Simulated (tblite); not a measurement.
Species: C4H12N (charge +1).
Z-matrix (Å and degrees, GFN2-xTB geometry), rows numbered from 1:
```
C 
C   1  1.5257
C   2  1.5246  1  110.28
N   3  1.4900  2  111.33  1  -179.92
C   4  1.4766  3  113.96  2   179.93
H   1  1.0865  2  110.75  3    60.35
H   1  1.0853  2  110.00  3   179.97
H   1  1.0865  2  110.90  3   -60.35
H   2  1.0920  1  109.06  3  -120.89
H   2  1.0919  1  109.21  3   120.95
H   3  1.0915  2  110.17  1    59.81
H   3  1.0915  2  110.17  1   -59.71
H   4  1.0281  3  108.39  2   -57.90
H   4  1.0281  3  108.30  2    57.83
H   5  1.0883  4  109.93  3    59.90
H   5  1.0881  4  110.49  3  -179.94
H   5  1.0883  4  109.91  3   -59.82
```

Computed values, GFN2-xTB/tblite, gas phase, harmonic and unscaled. The method is semi-empirical: single wavenumbers can be off by several per cent or more. One conformer, not necessarily the lowest.

Harmonic wavenumbers (cm⁻¹): 92.0, 98.8, 181.9, 231.1, 239.3, 391.3, 398.8, 790.4, 810.0, 904.8, 919.9, 959.4, 988.7, 1055.3, 1079.9, 1090.6, 1151.8, 1192.2, 1218.7, 1252.1, 1261.4, 1264.0, 1319.3, 1336.1, 1413.8, 1423.6, 1449.0, 1452.0, 1460.4, 1468.1, 1483.6, 1489.4, 1490.7, 2984.0, 2992.7, 3011.9, 3016.2, 3057.2, 3057.9, 3060.7, 3062.1, 3062.9, 3074.5, 3209.3, 3211.8.

A = 17282, B = 2004, C = 1899 MHz; mass 74.097 u (most abundant isotopes); point group Cs, symmetry number 1.

Question: What is the zero-point energy?

Answer: ½Σν̃ = 35080 cm⁻¹ = 419.65 kJ/mol.

Question: Entropy at 350 K, 1 bar (ideal gas, RRHO, classical rotation)?

Answer: Translation 165.88, rotation 110.76, vibration 82.95: S = 359.6 J/(mol K).

Question: And Cp and H(350 K) − H(0)?

Answer: Cp = 127.80 J/(mol K), of which vibrations give 94.54 (their classical limit is 45 R = 374.2); H(350 K) − H(0) = 27.41 kJ/mol without the zero-point energy, 15.77 from vibrations.

Question: Blend soft modes into free rotors: weight 1/[1 + (100 cm⁻¹/ν̃)⁴] for the oscillator and the rest for a rotor with moment μB/(μ + B), μ = h/(8π²ν), B = 10⁻⁴⁴ kg m². What vibrational entropy results?

Answer: 79.24 J/(mol K) in place of 82.95, which changes −T·S at 350 K by +1.30 kJ/mol.

Question: What must be added to the electronic energy to get the Gibbs energy at 350 K and 1 bar?

Answer: ZPE + [H(350 K) − H(0)] − T·S = 419.65 + 27.41 − 125.86 = 321.20 kJ/mol.

Question: Which modes carry the vibrational entropy at 350 K?

Answer: 92.0 cm⁻¹: 16.45; 98.8 cm⁻¹: 15.86; 181.9 cm⁻¹: 10.92; 231.1 cm⁻¹: 9.05; 239.3 cm⁻¹: 8.78; 391.3 cm⁻¹: 5.20 J/(mol K); the other 39 give 16.69 together.

Hindered rotation and anharmonicity are outside this model. Other conformers, if any are populated, would add a mixing term that is left out.

Time and hardware: the GFN2-xTB harmonic vibrations run behind this (17 atoms in its input) took 0.28 s on one thread of Arm Neoverse V2. The host was shared with other jobs, which can slow a run.
